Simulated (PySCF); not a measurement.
# CH3Cl: levels of theory, part 2 of 3

Aim: for CH3Cl, compare levels of theory; the runs are relaxation with MP2, vibrations with MP2, relaxation with CCSD(T) and vibrations with CCSD(T).

PySCF 2.14.0; relaxation with MP2, HF, cc-pvtz, and further levels as typed in the inputs. The steps go on from the part before.

## 3. Vibrations with MP2: vibrations with MP2, HF, cc-pvtz

It takes the final geometry of step 2.

Input file run.py:

```python
from pyscf import gto, mp, scf
from pyscf.hessian import thermo
import numpy as np
mol = gto.M(atom="mol.xyz", basis="cc-pvtz", verbose=4)
mf = scf.RHF(mol).run(conv_tol=1e-9)
mol.verbose = mf.verbose = 0
x = mol.atom_coords(); n = x.size; h = np.zeros((n, n))
scan = mp.MP2(mf).nuc_grad_method().as_scanner()
def force(d): return scan(mol.set_geom_(x + d.reshape(-1, 3), unit="Bohr", inplace=False))[1].ravel()
for k in range(n): d = np.zeros(n); d[k] = 0.01; h[k] = (force(d) - force(-d)) / 0.02
h = ((h + h.T) / 2).reshape(mol.natm, 3, mol.natm, 3).transpose(0, 2, 1, 3)
f = thermo.harmonic_analysis(mol, h)
print("harmonic frequencies (1/cm):", *(f"{x.real - x.imag:.2f}" for x in f["freq_wavenumber"]))
```

Launch:

```sh
python run.py
```

Log:

```text
[INPUT] num. atoms = 5
[INPUT] num. electrons = 26
[INPUT] charge = 0
[INPUT] spin (= nelec alpha-beta = 2S) = 0
[INPUT] symmetry False subgroup None
[INPUT] Mole.unit = angstrom
[INPUT] Symbol           X                Y                Z      unit          X                Y                Z       unit  Magmom
[INPUT]  1 C      0.000021650000   0.000000000000   0.000723870000 AA    0.000040912571   0.000000000000   0.001367916050 Bohr   0.0
[INPUT]  2 Cl     0.000110530000   0.000000000000   1.773999660000 AA    0.000208871429   0.000000000000   3.352373502472 Bohr   0.0
[INPUT]  3 H      1.023349030000   0.000000000000  -0.344535350000 AA    1.933849396539   0.000000000000  -0.651077451731 Bohr   0.0
[INPUT]  4 H     -0.511667990000   0.886242500000  -0.344458410000 AA   -0.966912367807   1.674755604950  -0.650932056203 Bohr   0.0
[INPUT]  5 H     -0.511667990000  -0.886242500000  -0.344458410000 AA   -0.966912367807  -1.674755604950  -0.650932056203 Bohr   0.0

nuclear repulsion = 51.6249678159533
number of shells = 36
number of NR pGTOs = 149
number of NR cGTOs = 106
basis = cc-pvtz
ecp = {}

******** <class 'pyscf.scf.hf.RHF'> ********
method = RHF
initial guess = minao
damping factor = 0
level_shift factor = 0
DIIS = <class 'pyscf.scf.diis.CDIIS'>
diis_start_cycle = 1
diis_space = 8
diis_damp = 0
SCF conv_tol = 1e-09
SCF conv_tol_grad = None
SCF max_cycles = 50
direct_scf = True
direct_scf_tol = 1e-13
Set gradient conv threshold to 3.16228e-05
Initial guess from minao.
init E= -499.192489332152
  HOMO = -0.37353688363462  LUMO = 0.0680785069448557  gap/eV = 12.01697
cycle= 1 E= -499.113468252819  delta_E= 0.079  |g|= 0.324  |ddm|= 1.27
  HOMO = -0.419911131077236  LUMO = 0.110996194382166  gap/eV = 14.44672
cycle= 2 E= -499.140271352238  delta_E= -0.0268  |g|= 0.176  |ddm|= 0.287
  HOMO = -0.432107227054835  LUMO = 0.129778211253173  gap/eV = 15.28968
cycle= 3 E= -499.147450169791  delta_E= -0.00718  |g|= 0.0264  |ddm|= 0.094
  HOMO = -0.43442506011494  LUMO = 0.132463712916687  gap/eV = 15.42583
cycle= 4 E= -499.147822261366  delta_E= -0.000372  |g|= 0.0054  |ddm|= 0.0306
  HOMO = -0.433570272575715  LUMO = 0.132515131969498  gap/eV = 15.40397
cycle= 5 E= -499.147844072386  delta_E= -2.18e-05  |g|= 0.00175  |ddm|= 0.00804
  HOMO = -0.434235321847631  LUMO = 0.132548730223871  gap/eV = 15.42298
cycle= 6 E= -499.147846055491  delta_E= -1.98e-06  |g|= 0.000573  |ddm|= 0.00243
  HOMO = -0.434202030621528  LUMO = 0.132598379406403  gap/eV = 15.42342
cycle= 7 E= -499.147846274341  delta_E= -2.19e-07  |g|= 0.000119  |ddm|= 0.000842
  HOMO = -0.434223582749946  LUMO = 0.13260438016105  gap/eV = 15.42417
cycle= 8 E= -499.147846285455  delta_E= -1.11e-08  |g|= 1.9e-05  |ddm|= 0.000228
  HOMO = -0.434224826736273  LUMO = 0.132605584938986  gap/eV = 15.42424
cycle= 9 E= -499.14784628569  delta_E= -2.34e-10  |g|= 3.13e-06  |ddm|= 3.56e-05
  HOMO = -0.434224930349673  LUMO = 0.132605855795729  gap/eV = 15.42425
Extra cycle  E= -499.147846285695  delta_E= -5e-12  |g|= 1e-06  |ddm|= 3.09e-06
converged SCF energy = -499.147846285695
harmonic frequencies (1/cm): 774.86 1047.91 1048.04 1405.27 1515.82 1515.92 3133.85 3227.39 3227.46
```

Wall time 2.1 min (4 threads of Arm Neoverse V2, shared host).

Harmonic frequencies from the force constants, with isotope-averaged masses (PySCF's default) and rigid motions projected out (i: imaginary):

| mode | cm⁻¹ |
| --- | --- |
| 1 | 775 |
| 2 | 1048 |
| 3 | 1048 |
| 4 | 1405 |
| 5 | 1516 |
| 6 | 1516 |
| 7 | 3134 |
| 8 | 3227 |
| 9 | 3227 |

(Part 2 of 3 ends here.)
